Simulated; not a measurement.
# CH5FN radical: a reaction over two bond lengths, part 2 of 2

Aim: map the energy of the system H₃N + CH₂F, spin multiplicity 2 over two coordinates, and find its wells, ridges and stiffness.

UKS BHLYP-D4/def2-SVP. Earlier steps stand in the parts before.

## 5. Grid point (0.963 Å, 2.472 Å)

input.yaml reads:

```yaml
crystal:
  periodic: [false, false, false]
  atoms:
    - { symbol: H, position_ang: [-0.575834, 0.012462, -0.750844] }
    - { symbol: "N", position_ang: [-0.292672, -1.510183, 1.175852] }
    - { symbol: C, position_ang: [-0.07229, 0.81398, -0.927993] }
    - { symbol: F, position_ang: [0.852464, 1.000292, 0.067791] }
    - { symbol: H, position_ang: [-0.094604, -2.075764, 2.004968] }
    - { symbol: H, position_ang: [0.382271, -0.744542, 1.256332] }
    - { symbol: H, position_ang: [0.484383, 0.784418, -1.868029] }
    - { symbol: H, position_ang: [-0.683717, 1.719335, -0.95818] }
magnetization:
  spin_polarized: true
  initial_magnetization: 1
basis:
  gaussian: { orbitals: def2-SVP }
hamiltonian:
  xc: { name: BHLYP }
  dispersion: d4
output:
  forces: true
relax:
  f_tol: 0.015
  max_steps: 60
  escape_saddle: false
  constraints: [{ distance: [0, 2] }, { distance: [0, 1] }]
```

Command:

```sh
$ dft run input.yaml --threads 1 --pin off --max-ram 2560MiB --backend cpu --events-out ev --progress --plain --runs-dir out
```

What it wrote:

```text
Warning: RAYON_NUM_THREADS=1 ignored (pool sized by the plan → 1); use --threads N
The last accepted step is kept in <dir> (removed where the run ends without a failure and the disk answers)
Engine: dft, x86_64-unknown-linux-gnu
Functional definition: BHLYP
  parameter a = 0.5
  exchange = (1 - a)*b88_x + a*exact_x
  correlation = lyp_c
739 factors; integrals over basis functions are off by at most 3.2e-4 eV
mean field evaluation 1: about -5313.8229 eV, gradient 2.2e1 eV
mean field evaluation 2: about -5314.8709 eV, gradient 1.6e1 eV
mean field evaluation 4: about -5315.8840 eV, gradient 7.0e-1 eV
mean field evaluation 8: about -5315.9350 eV, gradient 3.2e-2 eV
mean field evaluation 16: about -5315.9350 eV, gradient 5.5e-5 eV
mean field -5315.93503718 eV, -195.3570093461 hartree, gradient 5.5e-5 eV, S^2 0.753678; 0 other end points of the search recorded, 0 dependent functions left out
the calculation of the forces begins
reference -5315.93517619 eV, -195.3570144546 hartree; 14, 13 occupied and 53, 54 virtual orbitals, 739 factors
relax step   1: F+E_penalty+E_count = -5316.00053857 eV  Δ(F+E_penalty+E_count) = +0.000e0 eV  max|allowed force component| = 3.896e-1 eV/Å  Δτ_max = 0.0000 Å  (31 SCF iters, accepted)
  distance H 0 - C 2 held at 0.963000 Å   reaction = -7.0727e0 eV/Å
  distance H 0 - N 1 held at 2.472000 Å   reaction = -2.4530e-1 eV/Å
these checks for a lower state are left out or cut short: starts, cluster_reference, orbital_swaps, neighbouring_geometries, increment
739 factors; integrals over basis functions are off by at most 2.9e-4 eV
mean field -5315.95733284 eV, -195.3578286967 hartree, gradient 2.8e-5 eV, S^2 0.753693; 0 other end points of the search recorded, 0 dependent functions left out
the calculation of the forces begins
reference -5315.95747214 eV, -195.3578338157 hartree; 14, 13 occupied and 53, 54 virtual orbitals, 739 factors
relax step   2: F+E_penalty+E_count = -5316.02304493 eV  Δ(F+E_penalty+E_count) = -2.251e-2 eV  max|allowed force component| = 1.048e-1 eV/Å  Δτ_max = 0.0332 Å  (40 SCF iters, accepted)
  distance H 0 - C 2 held at 0.963000 Å   reaction = -6.8058e0 eV/Å
  distance H 0 - N 1 held at 2.472000 Å   reaction = -1.4543e-1 eV/Å
these checks for a lower state are left out or cut short: starts, cluster_reference, orbital_swaps, neighbouring_geometries, increment
739 factors; integrals over basis functions are off by at most 2.9e-4 eV
mean field evaluation 32: about -5315.9589 eV, gradient 1.5e-5 eV
mean field -5315.95889896 eV, -195.3578862503 hartree, gradient 1.5e-5 eV, S^2 0.753695; 0 other end points of the search recorded, 0 dependent functions left out
the calculation of the forces begins
reference -5315.95903764 eV, -195.3578913468 hartree; 14, 13 occupied and 53, 54 virtual orbitals, 739 factors
relax step   3: F+E_penalty+E_count = -5316.02419340 eV  Δ(F+E_penalty+E_count) = -1.148e-3 eV  max|allowed force component| = 8.966e-2 eV/Å  Δτ_max = 0.0666 Å  (41 SCF iters, accepted)
  distance H 0 - C 2 held at 0.963000 Å   reaction = -6.6737e0 eV/Å
  distance H 0 - N 1 held at 2.472000 Å   reaction = -8.2506e-2 eV/Å
these checks for a lower state are left out or cut short: starts, cluster_reference, orbital_swaps, neighbouring_geometries, increment
739 factors; integrals over basis functions are off by at most 2.8e-4 eV
mean field -5315.95983195 eV, -195.3579205372 hartree, gradient 1.5e-5 eV, S^2 0.753701; 0 other end points of the search recorded, 0 dependent functions left out
the calculation of the forces begins
reference -5315.95997102 eV, -195.3579256479 hartree; 14, 13 occupied and 53, 54 virtual orbitals, 739 factors
relax step   4: F+E_penalty+E_count = -5316.02538107 eV  Δ(F+E_penalty+E_count) = -1.188e-3 eV  max|allowed force component| = 8.078e-2 eV/Å  Δτ_max = 0.0491 Å  (41 SCF iters, accepted)
  distance H 0 - C 2 held at 0.963000 Å   reaction = -6.6706e0 eV/Å
  distance H 0 - N 1 held at 2.472000 Å   reaction = -9.0078e-2 eV/Å
these checks for a lower state are left out or cut short: starts, cluster_reference, orbital_swaps, neighbouring_geometries, increment
739 factors; integrals over basis functions are off by at most 2.8e-4 eV
mean field -5315.96003781 eV, -195.3579281023 hartree, gradient 1.7e-5 eV, S^2 0.753678; 0 other end points of the search recorded, 0 dependent functions left out
the calculation of the forces begins
reference -5315.96017674 eV, -195.3579332081 hartree; 14, 13 occupied and 53, 54 virtual orbitals, 739 factors
relax step   5: F+E_penalty+E_count = -5316.02561787 eV  Δ(F+E_penalty+E_count) = -2.368e-4 eV  max|allowed force component| = 2.838e-2 eV/Å  Δτ_max = 0.0028 Å  (31 SCF iters, accepted)
  distance H 0 - C 2 held at 0.963000 Å   reaction = -6.6481e0 eV/Å
  distance H 0 - N 1 held at 2.472000 Å   reaction = -2.7491e-2 eV/Å
these checks for a lower state are left out or cut short: starts, cluster_reference, orbital_swaps, neighbouring_geometries, increment
739 factors; integrals over basis functions are off by at most 2.8e-4 eV
mean field -5315.96007710 eV, -195.3579295463 hartree, gradient 2.5e-5 eV, S^2 0.753683; 0 other end points of the search recorded, 0 dependent functions left out
the calculation of the forces begins
reference -5315.96021606 eV, -195.3579346529 hartree; 14, 13 occupied and 53, 54 virtual orbitals, 739 factors
relax step   6: F+E_penalty+E_count = -5316.02565386 eV  Δ(F+E_penalty+E_count) = -3.599e-5 eV  max|allowed force component| = 8.481e-4 eV/Å  Δτ_max = 0.0016 Å  (31 SCF iters, accepted)
  distance H 0 - C 2 held at 0.963000 Å   reaction = -6.6542e0 eV/Å
  distance H 0 - N 1 held at 2.472000 Å   reaction = -4.5160e-2 eV/Å
739 factors; integrals over basis functions are off by at most 2.8e-4 eV
mean field evaluation 64: about -5315.9601 eV, gradient 1.2e-3 eV
mean field -5315.96007710 eV, -195.3579295463 hartree, gradient 2.5e-5 eV, S^2 0.753683; 1 other end points of the search recorded, 0 dependent functions left out
the calculation of the forces begins
reference -5315.96021606 eV, -195.3579346529 hartree; 14, 13 occupied and 53, 54 virtual orbitals, 739 factors
Total energy: -5316.02579282 eV, -195.3603445543 hartree
Atom 0 at    -0.559587     0.030607    -0.748864 Å, force    -3.483874    -5.511049     1.187700 eV/Å
Atom 1 at    -0.287776    -1.501949     1.171599 Å, force     0.004210    -0.028421     0.034590 eV/Å
Atom 2 at    -0.056144     0.832222    -0.925858 Å, force     3.478883     5.539034    -1.222560 eV/Å
Atom 3 at     0.865480     1.004667     0.080154 Å, force     0.000098    -0.000351     0.000390 eV/Å
Atom 4 at    -0.112390    -2.084416     1.993960 Å, force     0.000279     0.000105     0.000257 eV/Å
Atom 5 at     0.391788    -0.741860     1.264158 Å, force     0.000519     0.000848    -0.000226 eV/Å
Atom 6 at     0.472364     0.755881    -1.879604 Å, force    -0.000011    -0.000039    -0.000097 eV/Å
Atom 7 at    -0.713734     1.704847    -0.955648 Å, force    -0.000106    -0.000127    -0.000054 eV/Å
Dipole moment:    -0.000868     0.001144    -0.002346 e Å
```

It took 7.1 s on 1 thread of AMD EPYC 9R45 (Zen 5), shared host; peak memory 0.17 GiB.

Step by step:

```tsv
step	energy from step 1 (eV)	largest force component (eV/Å)
1	0.0000	0.3896
2	-0.0225	0.1048
3	-0.0237	0.0897
4	-0.0248	0.0808
5	-0.0251	0.0284
6	-0.0251	0.0008
```

Close pairs (by a distance rule), those that changed most:

```tsv
bond	before (Å)	after (Å)	change (Å)
C3–F4	1.372	1.375	+0.004
C3–H8	1.093	1.093	+0.000
C3–H7	1.093	1.093	+0.000
N2–H5	1.023	1.023	-0.000
N2–H6	1.024	1.024	-0.000
H1–C3	0.963	0.963	+0.000
```

Energy on the map's scale: −0.45 eV.

## 6. The map

100 points were computed. Energies in eV, from a guessed transition structure relaxed with its forming and breaking bonds held:

| distance H1–N2 (bond that breaks) (Å) ↓, distance H1–C3 (bond that forms) (Å) → | 0.963 | 1.078 | 1.238 | 1.419 | 1.616 | 1.826 | 2.047 | 2.278 | 2.517 | 2.763 |
| --- | --- | --- | --- | --- | --- | --- | --- | --- | --- | --- |
| 2.718 | −0.45 | −0.82 | −0.54 | 0.23 | 1.20 | 2.18 | 2.91 | 3.32 | 3.53 | 3.57 |
| 2.472 | −0.45 | −0.82 | −0.54 | 0.24 | 1.21 | 2.13 | 2.80 | 3.18 | 3.39 | 3.50 |
| 2.233 | −0.42 | −0.80 | −0.51 | 0.26 | 1.19 | 2.09 | 2.72 | 3.07 | 3.29 | 3.39 |
| 2.002 | −0.32 | −0.71 | −0.46 | 0.27 | 1.16 | 1.98 | 2.54 | 2.87 | 3.05 | 3.14 |
| 1.781 | −0.16 | −0.59 | −0.39 | 0.27 | 1.06 | 1.74 | 2.17 | 2.43 | 2.58 | 2.63 |
| 1.571 | 0.13 | −0.38 | −0.29 | 0.22 | 0.81 | 1.25 | 1.51 | 1.64 | 1.70 | 1.71 |
| 1.374 | 0.64 | −0.02 | −0.16 | 0.07 | 0.34 | 0.50 | 0.57 | 0.60 | 0.59 | 0.59 |
| 1.193 | 1.47 | 0.54 | 0.02 | −0.15 | −0.23 | −0.28 | −0.33 | −0.36 | −0.38 | −0.40 |
| 1.033 | 2.75 | 1.44 | 0.46 | −0.12 | −0.47 | −0.67 | −0.77 | −0.83 | −0.86 | −0.87 |
| 0.918 | 4.33 | 2.68 | 1.31 | 0.45 | −0.07 | −0.36 | −0.51 | −0.58 | −0.61 | −0.63 |

On the same grid, ⟨S²⟩ (ħ²):

```tsv
distance H1–N2 (bond that breaks) (Å) ↓, distance H1–C3 (bond that forms) (Å) →	0.963	1.078	1.238	1.419	1.616	1.826	2.047	2.278	2.517	2.763
2.718	0.75	0.75	0.75	0.75	0.75	0.76	1.15	1.43	1.59	1.63
2.472	0.75	0.75	0.75	0.75	0.75	0.83	1.14	1.37	1.51	1.59
2.233	0.75	0.75	0.75	0.75	0.76	0.86	1.12	1.33	1.44	1.51
2.002	0.75	0.75	0.75	0.76	0.77	0.89	1.08	1.21	1.31	1.36
1.781	0.75	0.75	0.76	0.76	0.79	0.89	0.98	1.03	1.07	1.08
1.571	0.76	0.76	0.76	0.77	0.80	0.84	0.84	0.82	0.78	0.76
1.374	0.76	0.76	0.76	0.77	0.78	0.78	0.77	0.76	0.75	0.75
1.193	0.76	0.76	0.76	0.76	0.76	0.76	0.76	0.75	0.75	0.75
1.033	0.76	0.76	0.76	0.76	0.76	0.76	0.75	0.75	0.75	0.75
0.918	0.76	0.76	0.76	0.76	0.76	0.75	0.75	0.75	0.75	0.75
```

## 7. Summary of results

What follows sums up all 2 parts.

| quantity | value |
| --- | --- |
| lowest point | (2.763 Å, 1.033 Å), −0.87 eV |
| highest computed point | (0.963 Å, 0.918 Å), 5.20 eV above the lowest |
| ⟨S²⟩ (ħ²) | 0.75 at (0.963 Å, 2.718 Å) to 1.63 at (2.763 Å, 2.718 Å); 0.75 at the lowest point |
| time for the whole task | 19 min on 1 thread, shared host |

What this shows: The lowest computed point is at (2.763 Å, 1.033 Å), −0.87 eV from a guessed transition structure relaxed with its forming and breaking bonds held. It lies at the edge of the scanned range, so the true minimum may lie outside. The highest computed point, (0.963 Å, 0.918 Å), lies 5.20 eV above the lowest. 
